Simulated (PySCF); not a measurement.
Consider `CC[PH+](C)C` ([C4H12P]+). Non-hydrogen atoms are numbered in `[CH3:1][CH2:2][PH+:3]([CH3:4])[CH3:5]`.

Energies: M06-2X/ma-def2-TZVP (PySCF, density fitting, integration grid level 3) on PBE0-D3(BJ)/def2-SVP structures. Thermal corrections: GFN2-xTB frequencies, unscaled, ideal gas at 298.15 K and 1 bar, quasi-RRHO entropy. These were taken at the GFN2-xTB minima.

**Question.** Rank these of its positions by gas-phase deprotonation enthalpy, most acidic first.
A. P3 (phosphorus)
B. C4 (methyl carbon)

**Answer.** A (962 kJ/mol), B (1110 kJ/mol).

Not ranked, since the method can't order them against a listed neighbour: C2 (1120 kJ/mol).

**Question.** For C2 (methylene carbon), what are ΔE (electronic) and ΔG(298 K) of the loss of the proton?

**Answer.** ΔE = 1148 and ΔG = 1088 kJ/mol, beside ΔH = 1120 kJ/mol. The product is `C[CH-][PH+](C)C`.

Caveats: the order of C4 and C2 is undecided: the gaps lie inside the method's error (some 10 kJ/mol, one structure a species); C1 is not listed: the run failed or kept an imaginary mode, or the ion rearranged or equalled another.

Run time: the PySCF run behind this (17 atoms in its input) needed 12 min of wall time on one thread of AMD EPYC 7571, with a peak memory of 0.74 GiB. The host was shared with other jobs.
